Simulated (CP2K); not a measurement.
# C5H10O (3-pentanone): PM3

What is the energy difference between two shapes of C5H10O (3-pentanone) at PM3? 

The results are computed with CP2K 2026.2.

4 further runs of the same task are left out: 1 that didn't finish, 3 set aside as unsound or not needed.

### 1 Starting point

C5H10O has 16 atoms, charge 0, and is taken as a singlet. SMILES: `CCC(=O)CC`. The coordinates come from a GFN2-xTB relaxation. This is one conformer, not always the lowest.

Bond lengths: C1–C2 1.523 Å, C2–C3 1.518 Å, C3–O4 1.203 Å, C3–C5 1.518 Å, C5–C6 1.523 Å, C1–H7 1.087 Å, C1–H8 1.087 Å, C1–H9 1.087 Å, C2–H10 1.093 Å, C2–H11 1.093 Å, C5–H12 1.093 Å, C5–H13 1.093 Å, C6–H14 1.087 Å, C6–H15 1.087 Å, C6–H16 1.087 Å. Some angles: C1–C2–C3 112.3°, C2–C3–O4 122.9°, C2–C3–C5 114.1°, O4–C3–C5 122.9°, C3–C5–C6 112.3°, C1–C2–H10 110.4°, C1–C2–H11 110.4°, C3–C2–H10 108.2°, C3–C2–H11 108.2°, C2–C1–H7 110.2°.

### 2 Energy and gradient at PM3

mol.inp reads:

```
&force_eval
  method Quickstep
  &dft
    # Quickstep
    &qs
      method PM3
      eps_default 1.0E-10
      &se
        &coulomb
          cutoff [angstrom] 50
          rc_range [angstrom] 0
        &end coulomb
        &exchange
          cutoff [angstrom] 50
          rc_range [angstrom] 0
        &end exchange
      &end se
    &end qs
    # cluster boundary conditions
    &poisson
      periodic NONE
      poisson_solver ANALYTIC
    &end poisson
    &scf
      scf_guess ATOMIC
      eps_scf 1.0E-06
      max_scf 80
      &diagonalization
        algorithm STANDARD
      &end diagonalization
      &mixing
        method DIRECT_P_MIXING
        alpha 0.4
      &end mixing
    &end scf
    &print
      &moments
        periodic F
        reference COM
        max_moment 1
      &end moments
      &mo ON
        energies T
        occupation_numbers T
        ndigits 6
        &each
          qs_scf 0
        &end each
        add_last NUMERIC
      &end mo
      &hirshfeld OFF
      &end hirshfeld
    &end print
  &end dft
  &subsys
    &cell
      abc 15.8 13.9 13.8
      periodic NONE
    &end cell
    &coord
      C      5.597990     5.590220     6.297230
      C      7.038530     5.944420     5.953330
      C      7.700130     6.776470     7.036350
      O      7.134100     7.105310     8.045760
      C      9.137550     7.158380     6.734640
      C      9.759840     7.988330     7.849350
      H      5.562420     5.024490     7.224570
      H      5.012400     6.495520     6.433930
      H      5.150170     4.996770     5.504220
      H      7.629960     5.036600     5.811470
      H      7.079570     6.506700     5.017280
      H      9.153150     7.712460     5.792970
      H      9.709220     6.240230     6.578670
      H      9.191900     8.903230     7.996940
      H     10.787600     8.246340     7.606490
      H      9.746990     7.431500     8.782720
    &end coord
  &end subsys
  &print
    &forces ON
    &end forces
  &end print
&end force_eval

&global
  project_name mol
  run_type ENERGY_FORCE
  print_level MEDIUM
&end global
```

Started as:

```
OMP_NUM_THREADS=1 cp2k.psmp -i mol.inp -o mol.out
```

What it wrote:

```text
CP2K| version string:                                       CP2K version 2026.2
[...]
 GLOBAL| Method name                                                        CP2K
[...]
 GLOBAL| Run type                                                   ENERGY_FORCE
[...]
                             - Atoms:                                         16
[...]
                             - Spherical basis functions:                     34
[...]
 Number of electrons:                                                         36
[...]
     1 P_Mix/Diag. 0.40E+00    0.0     0.79408225       -27.7114067573 -2.77E+01
[...]
    17 DIIS/Diag.  0.91E-07    0.0     0.00000016       -38.2584484855 -3.45E-12
  *** SCF run converged in    17 steps ***
  Core-core repulsion energy [eV]:                           3185.78757444284702
  Core Hamiltonian energy [eV]:                             -1584.65124370371132
  Two-electron integral energy [eV]:                        -5284.40331646974482
  Electronic energy [eV]:                                   -4226.85290193858418
  Total energy [eV]:                                        -1041.06532749573717
  Atomic reference energy [eV]:                              1038.45374371218122
  Heat of formation [kcal/mol]:                               -60.22455752928457
[...]
 SE_DIPOLE| Moment [Debye]         -1.17615021       0.68318901       2.09764156
 SE_DIPOLE| Derivative [a.u.]       0.00000000       0.00000000       0.00000000
 ENERGY| Total FORCE_EVAL ( QS ) energy [hartree]            -38.258448485519040
 FORCES| Atomic forces [hartree/bohr]
 FORCES|   Atom     x               y               z               |f|
 FORCES|      1  1.52328409E-02  2.96317746E-03 -5.17299690E-03   1.63578654E-02
 FORCES|      2 -1.15602068E-02  2.33073227E-03  1.25764114E-02   1.72405574E-02
 FORCES|      3  1.13481283E-02 -6.51651441E-03 -2.03636442E-02   2.42058460E-02
 FORCES|      4 -1.13749076E-02  6.59805479E-03  2.03515415E-02   2.42303135E-02
 FORCES|      5 -4.07215057E-03  6.57697227E-03  1.53674567E-02   1.72045837E-02
 FORCES|      6 -5.11119241E-03 -8.72737310E-03 -1.27167762E-02   1.62483145E-02
 FORCES|      7 -2.51278824E-03 -4.71326870E-03  5.51393275E-03   7.67674808E-03
 FORCES|      8 -6.07910291E-03  4.74462723E-03  4.62856793E-04   7.72536188E-03
 FORCES|      9 -3.61279897E-03 -3.46277649E-03 -3.88691185E-03   6.33649912E-03
 FORCES|     10  4.89274778E-03 -7.60701494E-03 -2.23728566E-03   9.31724768E-03
 FORCES|     11  5.52291471E-04  3.90889129E-03 -8.41727335E-03   9.29703972E-03
 FORCES|     12  9.77430410E-04  4.23525338E-03 -8.25147990E-03   9.32628876E-03
 FORCES|     13  5.34335111E-03 -7.31136491E-03 -2.06514615E-03   9.28828760E-03
[...]
```

Run time: 0.96 s. Hardware: 1 thread of Intel Xeon Platinum 8488C (Sapphire Rapids), shared host; peak memory 0.19 GiB.

### 3 The distorted shape, same level

molecule.inp reads:

```
&GLOBAL
  PROJECT_NAME molecule
  RUN_TYPE ENERGY_FORCE
  PRINT_LEVEL MEDIUM
&END GLOBAL

&FORCE_EVAL
  METHOD Quickstep
  &DFT
    &QS
      METHOD PM3
      EPS_DEFAULT 1.0E-10
      &SE
        &COULOMB
          CUTOFF [angstrom] 50
          RC_RANGE [angstrom] 0
        &END COULOMB
        &EXCHANGE
          CUTOFF [angstrom] 50
          RC_RANGE [angstrom] 0
        &END EXCHANGE
      &END SE
    &END QS
    &POISSON
      PERIODIC NONE
      POISSON_SOLVER ANALYTIC
    &END POISSON
    &SCF
      SCF_GUESS ATOMIC
      EPS_SCF 1.0E-06
      MAX_SCF 80
      &DIAGONALIZATION
        ALGORITHM STANDARD
      &END DIAGONALIZATION
      &MIXING
        METHOD DIRECT_P_MIXING
        ALPHA 0.4
      &END MIXING
    &END SCF
    &PRINT
      &MOMENTS
        PERIODIC F
        REFERENCE COM
        MAX_MOMENT 1
      &END MOMENTS
      &MO ON
        ENERGIES T
        OCCUPATION_NUMBERS T
        NDIGITS 6
        &EACH
          QS_SCF 0
        &END EACH
        ADD_LAST NUMERIC
      &END MO
      &HIRSHFELD OFF
      &END HIRSHFELD
    &END PRINT
  &END DFT
  &SUBSYS
    &CELL
      ABC 15.9 13.9 13.7
      PERIODIC NONE
    &END CELL
    &COORD
      C      5.569357     5.505940     6.356706
      C      7.138250     5.807204     5.984553
      C      7.700456     6.846947     6.907752
      O      7.225437     7.005336     8.051191
      C      9.216826     7.064918     6.770649
      C      9.753254     7.790748     7.935356
      H      5.669406     5.089948     7.069461
      H      4.991531     6.446410     6.421617
      H      5.383234     5.164218     5.552831
      H      7.675340     5.003547     5.700319
      H      7.144880     6.515558     5.011652
      H      9.250154     7.654108     5.828679
      H      9.877560     5.982288     6.556572
      H      9.135328     8.896454     7.887774
      H     10.908469     8.303230     7.670803
      H      9.707540     7.412900     8.688348
    &END COORD
  &END SUBSYS
  &PRINT
    &FORCES ON
    &END FORCES
  &END PRINT
&END FORCE_EVAL
```

Started as:

```
OMP_NUM_THREADS=1 cp2k.psmp molecule.inp > molecule.out
```

What it wrote:

```text
CP2K| version string:                                       CP2K version 2026.2
[...]
 GLOBAL| Method name                                                        CP2K
[...]
 GLOBAL| Run type                                                   ENERGY_FORCE
[...]
                             - Atoms:                                         16
[...]
                             - Spherical basis functions:                     34
[...]
 Number of electrons:                                                         36
[...]
     1 P_Mix/Diag. 0.40E+00    0.0     0.79868833       -27.5891126806 -2.76E+01
[...]
    18 DIIS/Diag.  0.13E-06    0.0     0.00000039       -37.9959411683 -9.98E-12
  *** SCF run converged in    18 steps ***
  Core-core repulsion energy [eV]:                           3193.32570653564107
  Core Hamiltonian energy [eV]:                             -1579.95530134380556
  Two-electron integral energy [eV]:                        -5294.58509062512803
  Electronic energy [eV]:                                   -4227.24784665636980
  Total energy [eV]:                                        -1033.92214012072873
  Atomic reference energy [eV]:                              1038.45374371218122
  Heat of formation [kcal/mol]:                               104.50126965550720
[...]
 SE_DIPOLE| Moment [Debye]         -0.95843474       0.47525765       2.51663587
 SE_DIPOLE| Derivative [a.u.]       0.00000000       0.00000000       0.00000000
 ENERGY| Total FORCE_EVAL ( QS ) energy [hartree]            -37.995941168262981
 FORCES| Atomic forces [hartree/bohr]
 FORCES|   Atom     x               y               z               |f|
 FORCES|      1  8.31773960E-02  2.49839628E-01 -1.08903474E-01   2.84953129E-01
 FORCES|      2 -9.20623057E-02  1.26032799E-01 -2.73011876E-02   1.58445856E-01
 FORCES|      3  3.13942041E-02 -6.93791854E-02  9.05567061E-02   1.18319840E-01
 FORCES|      4 -1.58213606E-03  1.49812735E-02 -5.25447631E-02   5.46616304E-02
 FORCES|      5  5.92007477E-03 -4.03438361E-02 -4.02198452E-02   5.72739762E-02
 FORCES|      6  5.37414279E-02  2.32473727E-01 -2.69470969E-01   3.59926073E-01
 FORCES|      7  1.72516652E-02 -1.68347044E-01  2.75738599E-01   3.23527621E-01
 FORCES|      8 -5.72565844E-04  8.75055463E-03  9.29594056E-03   1.27794581E-02
 FORCES|      9 -6.59295347E-02 -1.04275338E-01 -1.90466226E-01   2.26930458E-01
 FORCES|     10  4.12807514E-02 -5.83183319E-02 -5.61430185E-03   7.16704169E-02
 FORCES|     11 -4.42743832E-03 -2.89574368E-02  2.37417170E-02   3.77068227E-02
 FORCES|     12  1.27872868E-02 -3.21467067E-03  2.01543540E-03   1.33383204E-02
 FORCES|     13 -4.04249851E-02  5.43852704E-02  1.07890518E-02   6.86173499E-02
[...]
```

It took 1 s on 1 thread of Intel Xeon Platinum 8488C (Sapphire Rapids), shared host; peak memory 0.19 GiB.

### 4 What came out

At PM3:

| quantity | value |
| --- | --- |
| first shape: total energy | -38.25845 Eh |
| first shape: dipole moment | 2.50 D |
| first shape: HOMO energy | -10.54 eV |
| first shape: heat of formation at this unrelaxed shape | -60.2 kcal/mol |
| first shape: largest force on an atom | 1.246 eV/Å |
| distorted shape: total energy | -37.99594 Eh |
| distorted shape: dipole moment | 2.73 D |
| distorted shape: HOMO energy | -10.47 eV |
| distorted shape: heat of formation at this unrelaxed shape | 104.5 kcal/mol |
| distorted shape: largest force on an atom | 18.508 eV/Å |
| energy change with the atoms displaced | 7.143 eV |

In words: With the atoms displaced the energy rises by 7.14 eV (165 kcal/mol). The first shape isn't relaxed at this level, so the change isn't measured from a minimum. The largest force (first shape) is 1.25 eV/Å: the shape isn't a stationary point for this species at this level.
